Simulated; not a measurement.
The input, for the program:

```yaml
crystal:
  periodic: [false, false, false]
  atoms:
    - {symbol: Be, position_ang: [0.000000, 0.000000, 0.266601]}
    - {symbol: Be, position_ang: [0.000000, 0.000000, -1.881688]}
    - {symbol: H, position_ang: [0.000000, 0.000000, 1.615087]}
basis:
  gaussian: {orbitals: cc-pVDZ}
magnetization: {spin_polarized: true, initial_magnetization: 1}
hamiltonian: {xc: {name: revPBE}}
```

```sh
$ dft run in.yaml --threads 1 --pin off --events-out ev --progress --plain --max-ram 2393MiB
```

Q: Roughly how long does this take on 1 thread of Arm Neoverse N1, shared host, and how much host memory?

A: 1.7 s wall and 0.17 GiB.

```
334 factors; their error is unknown
mean field evaluation 1: about -814.8288 eV, gradient 7.3e0 eV
mean field evaluation 2: about -815.1596 eV, gradient 4.2e0 eV
mean field evaluation 4: about -815.3848 eV, gradient 1.1e-1 eV
mean field evaluation 8: about -815.3575 eV, gradient 5.8e-3 eV
mean field evaluation 16: about -814.1190 eV, gradient 4.0e0 eV
mean field evaluation 32: about -814.5387 eV, gradient 4.0e0 eV
mean field -815.35754825 eV, -29.9638372290 hartree, gradient 3.1e-5 eV, S^2 0.752193; 4 other end points of the search recorded, 0 dependent functions left out
reference -815.35759258 eV, -29.9638388582 hartree; 5, 4 occupied and 28, 29 virtual orbitals, 334 factors
Total energy: -815.35759258 eV, -29.9638388582 hartree
```
